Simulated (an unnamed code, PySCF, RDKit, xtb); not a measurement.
# Solving C2FS, step by step

Only the formula C2FS is given (odd number of electrons). Aim: find the structure of lowest free energy at 298.15 K, then its properties.

The funnel: GFN2-xTB relaxations, single points with a density functional, relaxations at PBE0-D3(BJ)/def2-SVP, harmonic vibrations, and a last energy at a higher level. All values are calculated.

6 further runs of the same task are left out: 6 set aside as unsound or not needed.

## (1) Candidates

All bonding patterns within simple valence rules are listed by program: one Lewis structure each, at most two rings and one unusual centre or charged pair. O–O, O–halogen and N–halogen bonds and N–N–N chains are not drawn. That gives 5 candidates.

| label | SMILES | spin |
| --- | --- | --- |
| c234 | [C]#S#CF | doublet |
| c404 | [C]=C(F)[S] | doublet |
| c446 | FC1=[C]S1 | doublet |
| c470 | FC#C[S] | doublet |
| c617 | [C]#CSF | doublet |

Candidates are built by distance geometry, with a force field where one applies, in up to four conformers (letters a to d). 16 starts with atoms placed at random are added, to find patterns that the rules miss.

**Question.** With final energies at CCSD(T)/def2-SVP + MP2/def2-TZVPP - MP2/def2-SVP, which structure will this search put lowest in free energy, and by what margin?

| quantity | value |
| --- | --- |
| lowest structure found | FC#C[S], doublet, C∞v |
| next finalist | FC1=[C]S1, doublet, 14.2 kcal/mol higher in G |
| share at equilibrium, among the finalists | 100.0 % |
| harmonic wavenumbers, lowest and highest (PBE0-D3(BJ)/def2-SVP) | 148 and 2258 cm⁻¹ |
| rotational constants, same geometry | 0.07664 cm⁻¹ |
| dipole moment (PBE0/def2-TZVPD) | 1.09 D |
| HOMO energy (highest over α and β) (PBE0/def2-TZVPD) | -6.67 eV |
| LUMO energy (lowest over α and β) (PBE0/def2-TZVPD) | -4.35 eV |
| lowest excitation (TD-B3LYP/def2-SVPD) | 0.10 eV (f = 0.000) |
| strongest of the states computed, same level | 3.78 eV (f = 0.050) |
| vertical ionisation energy (to the singlet cation) | 10.12 eV |
| vertical electron affinity | 2.24 eV |
| vertical quartet less doublet | +4.79 eV |

The lowest structure found is `FC#C[S]`. Among the finalists first place is clear (14.2 kcal/mol); structures outside the list aren't covered. GFN2-xTB, HF/STO-3G, r2SCAN-D4/def2-SVP, PBE0-D3(BJ)/def2-SVP, HF/def2-SVP and MP2/def2-SVP already put its bonding pattern lowest among the structures in one piece. The lowest root, under 0.4 eV, can be the other component of a degenerate ground state rather than an excitation. The stability test raises a flag; for an open shell a flag towards a general spinor solution can be the free rotation of the spin. Lowest found is not proven lowest: the search is finite, and each finalist counts with one conformer.
